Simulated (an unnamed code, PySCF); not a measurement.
Molecule: C3H12AlN, charge 0, multiplicity 1. SMILES: C[N+](C)(C)[AlH3-]
Geometry from a B3LYP-D3(BJ)/def2-TZVP (unnamed code) optimisation:
```
N
C 1 1.4777
H 2 1.0881 1 109.20
H 2 1.0881 3 108.86 1 119.14
H 2 1.0944 3 109.51 4 119.69
C 1 1.4777 2 109.98 3 -59.90
H 6 1.0881 1 109.20 2 59.90
H 6 1.0881 7 108.86 1 -119.14
H 6 1.0944 7 109.51 8 -119.69
C 1 1.4777 2 109.98 3 178.82
H 10 1.0881 1 109.20 2 -178.82
H 10 1.0881 11 108.86 1 -119.14
H 10 1.0944 11 109.51 12 -119.69
Al 1 2.0668 2 108.95 3 59.46
H 14 1.5984 1 99.93 2 180.00
H 14 1.5984 15 117.09 11 80.23
H 14 1.5984 15 117.09 16 146.74
```


Property: enthalpy of formation at 298 K (from the atomisation energy, B3LYP-D3(BJ)/def2-TZVP harmonic zero-point and thermal terms from PySCF, and the atoms' enthalpies of formation in the G2/97 table; no spin-orbit terms, and no core term in the frozen-core levels), in kJ/mol. Valence correlation only, unless marked. Open shells are spin-unrestricted. Spin-orbit coupling is left out. No relativistic terms. The coupled-cluster limit lacks core correlation, which all-electron functionals hold. CBS marks a two-point X^-3 extrapolation of the correlation energy; Hartree-Fock from the larger set.

```csv
level,program,enthalpy of formation at 298 K (kJ/mol)
HF/6-31G*,unnamed code,1486.3
PBE-D3(BJ)/def2-TZVPD,unnamed code + dftd3,-75.6
PBE0-D3(BJ)/def2-TZVPD,unnamed code + dftd3,-20.1
wB97M-V/def2-TZVPD,unnamed code,-41.4
wB97X/def2-TZVPD,unnamed code,-25.6
B2GP-PLYP-D3(BJ)/def2-TZVPD,unnamed code + dftd3,45.3
MP2/aug-cc-pV(D+d)Z,unnamed code,307.9
```

**Question.** Estimate the value at CCSD(T)/CBS(cc-pV(T+d)Z,cc-pV(Q+d)Z) as computed with the unnamed code.

**Answer.** -34.3 kJ/mol
